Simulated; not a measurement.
The gradient vanishes at this geometry of SiH2 (point group C2v).

```xyz
3

Si     0.0726     0.0467     0.7252
H     -0.0331    -1.1259    -0.2918
H     -0.0395     1.0791    -0.4333
```
Charge 0, spin multiplicity 1.

**Question.** A frequency calculation with PBE/cc-pVDZ, restricted follows. What does it show?

**Answer.** Minimum. Harmonic wavenumbers (cm⁻¹): 965, 1956, 1964.
